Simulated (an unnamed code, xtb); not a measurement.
Zero-point energy: GFN1-xTB against CCSD(T) for 9 alkali and alkaline-earth species (kcal/mol; each level at its own relaxed geometries; xtb for GFN1-xTB; the unnamed code for the rest; where no basis is named, def2-TZVP; correlated levels with the program's default frozen cores; DFT functionals carry a dispersion term only where D3 is named; B3LYP without a tag has the VWN-RPA local term).

| species | quantity | GFN1-xTB |
|---|---|---|
| MgH2, singlet | harmonic zero-point energy | 5.52 |
| MgHF, singlet | harmonic zero-point energy | 3.84 |
| Li(OH), singlet | harmonic zero-point energy | 8.14 |
| K(OH), singlet | harmonic zero-point energy | 6.91 |
| BeCl2, singlet | harmonic zero-point energy | 2.56 |
| [Be(Me)]+, singlet | harmonic zero-point energy | 21.35 |
| MgHCl, singlet | harmonic zero-point energy | 3.68 |
| BeHCl, singlet | harmonic zero-point energy | 5.41 |
| Li(Me), singlet | harmonic zero-point energy | 19.80 |

In which direction, and by how much, should these GFN1-xTB values differ from CCSD(T)?

Over these rows GFN1-xTB lies above CCSD(T) in 0 and below it in 9. Mean signed difference -0.46 kcal/mol (median -0.38), mean absolute 0.46 kcal/mol. Range: -1.09 (Li(Me), singlet) to -0.05 (Li(OH), singlet); the mean absolute value is 5.1 % of the mean CCSD(T) value.

```tsv
species	quantity	GFN1-xTB	B3LYP/6-31G*	MP2	CCSD(T)	GFN1-xTB − CCSD(T)
Li(Me), singlet	harmonic zero-point energy	19.80	21.19	21.20	20.90	-1.09
[Be(Me)]+, singlet	harmonic zero-point energy	21.35	22.29	22.41	22.15	-0.80
MgHF, singlet	harmonic zero-point energy	3.84	4.38	4.40	4.34	-0.50
BeHCl, singlet	harmonic zero-point energy	5.41	5.84	5.87	5.81	-0.40
K(OH), singlet	harmonic zero-point energy	6.91	7.16	7.33	7.29	-0.38
MgH2, singlet	harmonic zero-point energy	5.52	5.89	6.05	5.89	-0.37
MgHCl, singlet	harmonic zero-point energy	3.68	3.97	4.05	3.98	-0.31
BeCl2, singlet	harmonic zero-point energy	2.56	2.86	2.85	2.83	-0.27
Li(OH), singlet	harmonic zero-point energy	8.14	7.74	8.21	8.18	-0.05
```

CCSD(T) is a level with limits of its own, so these are differences from it and not errors. Atoms up to krypton are treated without relativity. How the rows were picked: each rests on the lowest structure that CCSD(T) found for a species, here main-group singlets alone, and only if it has the bonds drawn (isomer and cluster sets apart). 10 such values of this class stand on points that pass the checks (modes over 15 cm⁻¹, clear bonding, no singlet with degenerate open orbitals and, where defined, T1 under 0.022 for singlets or 0.03 for open shells and <S²> within 0.1 of the pure value); d metals and atoms beyond krypton are not taken. For 9 of them GFN1-xTB reaches like points (same bonds, angles within 12°, torsions within 30°, angle sums at three-coordinate atoms within 8°) that pass too; the other 1 are left out, so the spread may be understated. All of them are shown. Differences are taken before rounding.
